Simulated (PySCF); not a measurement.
Theory: core-valence-separated Tamm–Dancoff BHandHLYP/aug-pcX-1 (pcseg-1 on H) in PySCF, non-relativistic, gas phase, PBE0-D3(BJ)/def2-SVP geometry. BHandHLYP without relativity tends to put these K edges a few eV too low, so spacings mean more than positions.

Main lines of an unknown, eV (oscillator strength): C K: 283.2 (0.069), 284.9 (0.045), 285.2 (0.009), 285.6 (0.032), 285.7 (0.034); N K: 396.1 (0.056), 399.5 (0.017). Listed: the first five lines at most of each edge with a tenth or more of its strongest line's intensity; roots within 0.03 eV on the same or equivalent atoms are summed. Only the lowest roots were sought, and the top ones are left out.

Problem. Which candidate gives them?
A. `C=CC(=C)N=C`
B. `C=C[C@@H](C)C#N`
C. `C=N[C@H]1CC1=C`
D. `C1[C@H]2C[C@]21/C=N/[H]`

Solution. D. 

- `[H]/N=C/[C@]12C[C@H]1C2`: C K: 283.2 (0.069), 284.9 (0.045), 285.2 (0.009), 285.6 (0.032), 285.7 (0.034); N K: 396.1 (0.056), 399.5 (0.017). First C line listed at 283.2 eV, hole on the imine carbon (1s→π*); first N line listed at 396.1 eV, hole on the imine nitrogen.
- `C=C[C@@H](C)C#N`: C K: 282.5 (0.059), 282.8 (0.063), 284.0 (0.063), 284.1 (0.065), 285.9 (0.010); N K: 397.3 (0.063), 397.4 (0.063). First C line listed at 282.5 eV, hole on the terminal =CH2 carbon (1s→π*); first N line listed at 397.3 eV, hole on the nitrile nitrogen (1s→π*).
- `C=N[C@H]1CC1=C`: C K: 282.7 (0.057), 282.8 (0.064), 282.9 (0.061), 285.3 (0.007), 285.8 (0.007); N K: 396.2 (0.063), 400.9 (0.007). First C line listed at 282.7 eV, hole on the terminal =CH2 carbon (1s→π*); first N line listed at 396.2 eV, hole on the imine nitrogen.
- `C=CC(=C)N=C`: C K: 282.2 (0.058), 282.3 (0.054), 282.7 (0.066), 282.7 (0.052), 283.6 (0.059); N K: 396.1 (0.059). First C line listed at 282.2 eV, hole on the terminal =CH2 carbon (1s→π*); first N line listed at 396.1 eV, hole on the imine nitrogen.

One conformer each; other structures than these candidates weren't tested.

The values belong to the conformer `[H]/[N:2]=[CH:3]/[C@:4]12[CH2:5][C@H:6]1[CH2:7]2`: N2–C3–C4–C5 176°.

Timing: 4 timed runs behind this (inputs of 13 atoms) took 11 to 47 s of wall time each, on one thread of AMD EPYC 9R14 or Intel Xeon Platinum 8559C (where recorded). Some hosts were shared with other jobs, which can slow a run.
